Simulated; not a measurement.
hcp Tl

The numbers are results of HSE06 (PAW), not measurements.

Numerical settings: plane-wave cutoff 500 eV, 2×2×3 k mesh (along the axes of the cell as run), Fermi–Dirac smearing 0.1 eV, cell of 64 sites, scalar-relativistic PAW data made under PBE.

Cell: relaxed at this level.

For hcp Tl, the vacancy formation energy is 0.46 eV and the vacancy formation energy before relaxation comes out as 0.50 eV.

Note: the k mesh is coarse; hybrids on metals are sensitive to the k mesh and can open a false gap; energies are extrapolated to zero smearing, and mesh and cell size move such values by some hundredths of an eV or more.

Spin–orbit coupling is not included; it can shift volumes and moduli of such heavy elements.

Static lattice: no zero-point or thermal effects.
